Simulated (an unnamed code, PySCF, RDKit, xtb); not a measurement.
# Solving CH2ClSi, step by step, part 2 of 2

Task: start from the formula CH2ClSi (odd number of electrons), draw up candidate structures, narrow them down in stages, and characterise the one that lies lowest at 298.15 K.

xtb, the unnamed code and PySCF; isolated molecules. The steps go on from the part before.

## (12) Density, orbitals and dipole (PBE0/def2-TZVPD)

Input file input.yaml:

```yaml
crystal:
  periodic: [false, false, false]
  atoms:
    - {symbol: C, position_ang: [0.184223, 0.365459, 0.769318]}
    - {symbol: Cl, position_ang: [0.823763, -2.166481, -0.779850]}
    - {symbol: Si, position_ang: [0.026292, -0.201362, -1.000378]}
    - {symbol: H, position_ang: [0.280973, -0.292543, 1.634819]}
    - {symbol: H, position_ang: [0.031879, 1.415308, 1.030881]}
basis:
  gaussian:
    orbitals: def2-TZVPD
magnetization:
  spin_polarized: true
  initial_magnetization: 1
hamiltonian:
  xc: {name: PBE0}
output: {forces: true, orbitals: {seedname: orbitals}}
```

On the command line:

```console
$ dft run input.yaml --threads 1 --pin off --max-ram 2610MiB --events-out events.jsonl --progress --plain --runs-dir runs
```

The log of the run, shortened:

```text
Warning: RAYON_NUM_THREADS=1 ignored (pool sized by the plan → 1); use --threads N
Functional definition: PBE0
  name "PBE0"
[...]
880 factors; their error is unknown
[...]
mean field -21460.72898312 eV, -788.6672435249 hartree, gradient 4.5e-5 eV, S^2 0.777675; 2 other end points of the search recorded, 0 dependent functions left out
[...]
reference -21460.72902218 eV, -788.6672449605 hartree; 20, 19 occupied and 124, 125 virtual orbitals, 880 factors
Total energy: -21460.72902218 eV, -788.6672449605 hartree
Atom 0 at     0.184223     0.365459     0.769318 Å, force    -0.009971    -0.039703    -0.179249 eV/Å
Atom 1 at     0.823763    -2.166481    -0.779850 Å, force    -0.178839     0.463973    -0.044382 eV/Å
Atom 2 at     0.026292    -0.201362    -1.000378 Å, force     0.198760    -0.363533     0.375797 eV/Å
Atom 3 at     0.280973    -0.292543     1.634819 Å, force    -0.022026     0.015750    -0.104568 eV/Å
Atom 4 at     0.031879     1.415308     1.030881 Å, force     0.012076    -0.076487    -0.047598 eV/Å
Dipole moment:    -0.074423     0.357211     0.275271 e Å
```

It took 5.7 s on 1 thread of Intel Xeon 6975P-C (Granite Rapids), shared host.

## (13) Frequencies after a tight-binding relaxation (GFN2-xTB)

Input file start.xyz:

```xyz
5
c416
C      0.184223     0.365459     0.769318
Cl     0.823763    -2.166481    -0.779850
Si     0.026292    -0.201362    -1.000378
H      0.280973    -0.292543     1.634819
H      0.031879     1.415308     1.030881
```

On the command line:

```console
$ xtb start.xyz --gfn 2 --ohess tight --uhf 1
```

The log of the run, shortened:

```text
* xtb version 6.7.1
[...]
          :  # basis functions                  26          :
[...]
          :  # electrons                        17          :
[...]
          :  Hamiltonian                  GFN2-xTB          :
[...]
          :  net charge                          0          :
          :  unpaired electrons                  1          :
[...]
   *** convergence criteria satisfied after 21 iterations ***
[...]
   *** GEOMETRY OPTIMIZATION CONVERGED AFTER 11 ITERATIONS ***
[...]
   *** convergence criteria satisfied after 3 iterations ***
[...]
         ::                     SUMMARY                     ::
         :::::::::::::::::::::::::::::::::::::::::::::::::::::
         :: total energy              -9.360339297673 Eh    ::
         :: gradient norm              0.000107358266 Eh/a0 ::
         :: HOMO-LUMO gap              2.071350308753 eV    ::
         ::.................................................::
         :: SCC energy                -9.427191026673 Eh    ::
         :: -> isotropic ES            0.013604865386 Eh    ::
         :: -> anisotropic ES         -0.003048362060 Eh    ::
         :: -> anisotropic XC         -0.005368147737 Eh    ::
         :: -> dispersion             -0.002704129131 Eh    ::
         :: repulsion energy           0.066851729000 Eh    ::
         :: add. restraining           0.000000000000 Eh    ::
         :: total charge               0.000000000000 e     ::
         :::::::::::::::::::::::::::::::::::::::::::::::::::::
[...]
         9        1.0000           -0.3172640              -8.6332 (HOMO)
        10                         -0.2411428              -6.5618 (LUMO)
[...]
     #   Z          covCN         q      C6AA      α(0)
     1   6 C        2.735    -0.223    33.942     9.538
     2  17 Cl       0.803    -0.272   107.708    15.876
     3  14 Si       1.688     0.409   184.472    28.875
     4   1 H        0.925     0.046     2.370     2.407
     5   1 H        0.926     0.041     2.440     2.443
[...]
          | TOTAL ENERGY               -9.360339297784 Eh   |
          | TOTAL ENTHALPY             -9.330406187977 Eh   |
          | TOTAL FREE ENERGY          -9.363123257059 Eh   |
          | GRADIENT NORM               0.000107741933 Eh/α |
[...]
```

## (14) Electronic excitations (TD-B3LYP/def2-SVPD)

Input file calc.py:

```python
from pyscf import gto, dft, tdscf

molecule = gto.M(
    atom=[
    ('C', (0.184223, 0.365459, 0.769318)),
    ('Cl', (0.823763, -2.166481, -0.779850)),
    ('Si', (0.026292, -0.201362, -1.000378)),
    ('H', (0.280973, -0.292543, 1.634819)),
    ('H', (0.031879, 1.415308, 1.030881)),
],
    basis='def2-svpd',
    spin=1,
    max_memory=1860,
    verbose=3,
)

mf = dft.UKS(molecule)
mf.xc = 'b3lyp'
mf = mf.density_fit(auxbasis='def2-universal-jkfit')
mf.max_cycle = 100
mf.grids.level = 2
mf.kernel()
if not mf.converged:
    mf = mf.newton().run(mf.mo_coeff, mf.mo_occ)

energy = mf.e_tot
print('E(%s) = %.9f' % ('B3LYP', energy))

td = tdscf.TDA(mf)
td.nstates = 5
td.kernel()
td.analyze()
roots = td.e * 27.211386
osc = td.oscillator_strength()
print('state   eV      nm      f')
for i, (w, f) in enumerate(zip(roots, osc), 1):
    print('%3d %9.4f %8.1f %9.5f' % (i, w, 1239.842 / w, f))
```

On the command line:

```console
$ OMP_NUM_THREADS=1 python calc.py
```

The log of the run:

```text
WARN: HOMO -0.235190759432226 >= LUMO -0.235190759432225

converged SCF energy = -788.732352128969  <S^2> = 0.7658968  2S+1 = 2.0158341
E(B3LYP) = -788.732352129
Excitation energies (eV)
[1.00657228 2.91505909 3.4548382  3.86730889 4.24055945]

** Excitation energies and oscillator strengths **
state   eV      nm      f
  1    1.0066   1231.7   0.00261
  2    2.9151    425.3   0.00277
  3    3.4548    358.9   0.00124
  4    3.8673    320.6   0.01114
  5    4.2406    292.4   0.03416
```

The roots found:

```
excited state  energy (eV)  strength
            1        1.007    0.0026
            2        2.915    0.0028
            3        3.455    0.0012
            4        3.867    0.0111
            5        4.241    0.0342
```

## (15) The cation at the same geometry (PBE0/def2-TZVPD)

Input file input.yaml:

```yaml
crystal:
  periodic: [false, false, false]
  atoms:
    - symbol: C
      position_ang: [0.184223, 0.365459, 0.769318]
    - symbol: Cl
      position_ang: [0.823763, -2.166481, -0.779850]
    - symbol: Si
      position_ang: [0.026292, -0.201362, -1.000378]
    - symbol: H
      position_ang: [0.280973, -0.292543, 1.634819]
    - symbol: H
      position_ang: [0.031879, 1.415308, 1.030881]
basis:
  gaussian: {orbitals: def2-TZVPD}
hamiltonian: {xc: pbe0}
total_charge: 1
```

On the command line:

```console
$ dft run input.yaml --threads 1 --pin off --max-ram 2610MiB --events-out events.jsonl --progress --plain --runs-dir runs
```

The log of the run:

```text
Warning: RAYON_NUM_THREADS=1 ignored (pool sized by the plan → 1); use --threads N
[... 2 set-up lines as earlier in the session ...]
  parameter a = 0.25
  parameter kappa = 0.804
  parameter beta = 0.06672455060314922
  exchange = (1 - a)*pbe_x(kappa = kappa, mu = beta*pi^2/3) + a*exact_x
  correlation = pbe_c(beta = beta)
880 factors; their error is unknown
mean field evaluation 1: about -21429.9962 eV, gradient 8.1e1 eV
mean field evaluation 2: about -21330.5635 eV, gradient 1.5e2 eV
mean field evaluation 4: about -21447.2529 eV, gradient 3.2e1 eV
mean field evaluation 8: about -21450.8800 eV, gradient 6.5e-1 eV
mean field evaluation 16: about -21450.9040 eV, gradient 1.6e-3 eV
mean field -21450.90397300 eV, -788.3061810628 hartree, gradient 3.6e-5 eV, S^2 0.000000; 0 other end points of the search recorded, 0 dependent functions left out
reference -21450.90400713 eV, -788.3061823172 hartree; 19, 19 occupied and 125, 125 virtual orbitals, 880 factors
Total energy: -21450.90400713 eV, -788.3061823172 hartree
```

Wall time 1.9 s (1 thread of Intel Xeon 6975P-C (Granite Rapids), shared host).

Difference from the parent: 9.83 eV. Only this spin of the product was run; a higher spin can lie lower.

## (16) The anion at the same geometry (PBE0/def2-TZVPD)

Input file input.yaml:

```yaml
crystal:
  periodic: [false, false, false]
  atoms:
    - {symbol: C, position_ang: [0.184223, 0.365459, 0.769318]}
    - {symbol: Cl, position_ang: [0.823763, -2.166481, -0.779850]}
    - {symbol: Si, position_ang: [0.026292, -0.201362, -1.000378]}
    - {symbol: H, position_ang: [0.280973, -0.292543, 1.634819]}
    - {symbol: H, position_ang: [0.031879, 1.415308, 1.030881]}
basis:
  gaussian: {orbitals: def2-TZVPD}
total_charge: -1
hamiltonian: {xc: pbe0}
scf: {lower_state_search: off}
```

On the command line:

```console
$ dft run input.yaml --threads 1 --pin off --max-ram 2610MiB --events-out events.jsonl --progress --plain --runs-dir runs
```

The log of the run, shortened:

```text
Warning: RAYON_NUM_THREADS=1 ignored (pool sized by the plan → 1); use --threads N
[... 2 set-up lines as earlier in the session ...]
[...]
880 factors; their error is unknown
[...]
mean field -21462.93042988 eV, -788.7481452015 hartree, gradient 8.1e-6 eV, S^2 0.000000; 0 other end points of the search recorded, 0 dependent functions left out
reference -21462.93046479 eV, -788.7481464841 hartree; 20, 20 occupied and 124, 124 virtual orbitals, 880 factors
Total energy: -21462.93046479 eV, -788.7481464841 hartree
Checks for a lower state left out: stability, starts, cluster_reference, orbital_swaps, neighbouring_geometries, increment
```

It took 1.3 s on 1 thread of Intel Xeon 6975P-C (Granite Rapids), shared host.

Parent less the species with the added electron: 2.20 eV.

## (17) The quartet at the same geometry (PBE0/def2-TZVPD)

input.yaml: that of step 16 with these lines changed.

```diff
@@ -9,5 +9,9 @@
 basis:
-  gaussian: {orbitals: def2-TZVPD}
-total_charge: -1
-hamiltonian: {xc: pbe0}
-scf: {lower_state_search: off}
+  gaussian:
+    orbitals: def2-TZVPD
+total_charge: 0
+magnetization:
+  spin_polarized: true
+  initial_magnetization: 3
+hamiltonian:
+  xc: {name: PBE0}
```

On the command line:

```console
$ dft run input.yaml --threads 1 --pin off --max-ram 2610MiB --events-out events.jsonl --progress --plain --runs-dir runs
```

The log of the run, shortened:

```text
Warning: RAYON_NUM_THREADS=1 ignored (pool sized by the plan → 1); use --threads N
[... 7 set-up lines as earlier in the session ...]
880 factors; their error is unknown
mean field evaluation 1: about -21452.5677 eV, gradient 3.2e1 eV
mean field evaluation 2: about -21442.4731 eV, gradient 4.7e1 eV
mean field evaluation 4: about -21458.3878 eV, gradient 2.3e0 eV
mean field evaluation 8: about -21458.4192 eV, gradient 1.3e-1 eV
mean field evaluation 16: about -21458.4481 eV, gradient 3.6e-4 eV
mean field -21458.44814708 eV, -788.5834243467 hartree, gradient 8.3e-5 eV, S^2 3.757877; 0 other end points of the search recorded, 0 dependent functions left out
reference -21458.44818577 eV, -788.5834257686 hartree; 21, 18 occupied and 123, 126 virtual orbitals, 880 factors
Total energy: -21458.44818577 eV, -788.5834257686 hartree
```

It took 3.3 s on 1 thread of Intel Xeon 6975P-C (Granite Rapids), shared host.

It lies 2.28 eV above the doublet.

## (18) Stability of the SCF solution (PBE0/def2-SVP)

Input file geometry.xyz:

```xyz
5

C      0.184223     0.365459     0.769318
Cl     0.823763    -2.166481    -0.779850
Si     0.026292    -0.201362    -1.000378
H      0.280973    -0.292543     1.634819
H      0.031879     1.415308     1.030881
```

Input file input.py:

```python
# C=[Si]Cl
from pyscf import gto, dft

mol = gto.M(
    atom='geometry.xyz',
    spin=1,
    max_memory=1860,
    basis='def2-svp',
    verbose=3,
)

mf = dft.UKS(mol)
mf.xc = 'pbe0'
mf = mf.density_fit(auxbasis='def2-universal-jkfit')
mf.max_cycle = 100
mf.grids.level = 3
mf.kernel()
if not mf.converged:
    mf = mf.newton().run(mf.mo_coeff, mf.mo_occ)

e_final = mf.e_tot
print('E(%s) = %.9f' % ('PBE0', e_final))
mo_i, mo_e, stable_i, stable_e = mf.stability(internal=True, external=True, return_status=True)
print('stable: internal', stable_i, 'external', stable_e)
```

On the command line:

```console
$ OMP_NUM_THREADS=1 python input.py
```

The log of the run:

```text
WARN: HOMO -0.234334152150288 >= LUMO -0.234334152150288

converged SCF energy = -788.361759304294  <S^2> = 0.77602549  2S+1 = 2.0258583
E(PBE0) = -788.361759304
<class 'pyscf.df.df_jk.DFUKS'> wavefunction is stable in the internal stability analysis
<class 'pyscf.df.df_jk.DFUKS'> wavefunction is stable in the real -> complex stability analysis
<class 'pyscf.df.df_jk.DFUKS'> wavefunction has an UHF/UKS -> GHF/GKS instability
stable: internal True external False
```

The stability test raises a flag; for an open shell a flag towards a general spinor solution can be the free rotation of the spin.

## (19) What came out

The summary covers parts 1 to 2.

| quantity | value |
| --- | --- |
| lowest structure found | [CH2][Si][Cl] ‡, doublet, C1 |
| next finalist | [CH]=[SiH]Cl, doublet, 22.1 kcal/mol higher in G |
| share at equilibrium, among the finalists | 100.0 % |
| funnel | 18 starts, 6 minima at GFN2-xTB, 5 screening runs, 3 relaxed, 3 ranked |
| harmonic wavenumbers, lowest and highest (B3LYP/6-31G*) | 138 and 3208 cm⁻¹ |
| rotational constants, same geometry | 0.5997, 0.1483, 0.1191 cm⁻¹ |
| dipole moment (PBE0/def2-TZVPD) | 2.20 D |
| HOMO energy (highest over α and β) (PBE0/def2-TZVPD) | -6.96 eV |
| LUMO energy (lowest over α and β) (PBE0/def2-TZVPD) | -3.97 eV |
| lowest excitation (TD-B3LYP/def2-SVPD) | 1.01 eV (f = 0.003) |
| strongest of the states computed, same level | 4.24 eV (f = 0.034) |
| vertical ionisation energy (to the singlet cation) | 9.83 eV |
| vertical electron affinity | 2.20 eV |
| vertical quartet less doublet | +2.28 eV |

**Reading.** `[CH2][Si][Cl]` ‡ comes out lowest. The margin of 22.1 kcal/mol over the next finalist is beyond the usual error of the last level; it says nothing of structures that weren't ranked. B3LYP/6-31G*, HF/def2-TZVP and MP2/def2-TZVP already put its bonding pattern lowest among the structures in one piece. The stability test raises a flag; for an open shell a flag towards a general spinor solution can be the free rotation of the spin. Lowest found is not proven lowest: the search is finite, and each finalist counts with one conformer.

‡ marks the bonded skeleton alone, with all bonds drawn single: no Lewis structure was assigned that passes a check against the bond lengths.
